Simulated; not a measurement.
Input (RPA@PBE/cc-pVTZ):

Input:
```yaml
crystal:
  periodic: [false, false, false]
  atoms:
    - {symbol: C, position_ang: [1.20020217, -0.64852839, -0.06147178]}
    - {symbol: C, position_ang: [1.12101811, 0.73030303, 0.06237514]}
    - {symbol: N, position_ang: [-0.10174689, 1.27932074, 0.11498717]}
    - {symbol: C, position_ang: [-1.22243236, 0.54483512, 0.05223609]}
    - {symbol: C, position_ang: [-1.08267534, -0.82920237, -0.07134876]}
    - {symbol: N, position_ang: [0.11220183, -1.41077656, -0.12680260]}
    - {symbol: H, position_ang: [2.16444883, -1.13843558, -0.10806792]}
    - {symbol: H, position_ang: [1.97500638, 1.38923023, 0.11909019]}
    - {symbol: H, position_ang: [-0.18200212, 2.28841470, 0.20568597]}
    - {symbol: H, position_ang: [-2.16989312, 1.06119007, 0.10115707]}
    - {symbol: H, position_ang: [-1.95742007, -1.46465303, -0.12590139]}
basis:
  gaussian:
    orbitals: cc-pVTZ
hamiltonian:
  xc: pbe
total_charge: 1
magnetization: {spin_polarized: false}
correlation: {method: rpa, electrons: outside_noble_gas}
```

End of the output:

```
integrals: 0.55 GiB planned
1456 factors; integrals over basis functions are off by at most 1.2e-3 eV
0.42 GiB of the device are held for the grids
1.16 GiB of device memory are held for the factors and their scratch space
mean field: 1.72 GiB planned
mean field evaluation 1: about -7180.7446 eV, gradient 8.1e1 eV
mean field evaluation 2: about -7180.7372 eV, gradient 8.2e1 eV
mean field evaluation 4: about -7190.7213 eV, gradient 4.5e1 eV
mean field evaluation 8: about -7195.5574 eV, gradient 3.0e-1 eV
mean field evaluation 16: about -7195.5555 eV, gradient 2.5e-4 eV
mean field -7195.55552553 eV, -264.4317882407 hartree, gradient 1.4e-6 eV, S^2 0.000000; 0 other end points of the search recorded, 0 dependent functions left out
6 core orbitals not correlated
reference -7158.46337141 eV, -263.0686767185 hartree; 15, 15 occupied and 229, 229 virtual orbitals, 1456 factors
Total energy: -7201.54020667 eV, -264.6517212160 hartree
```
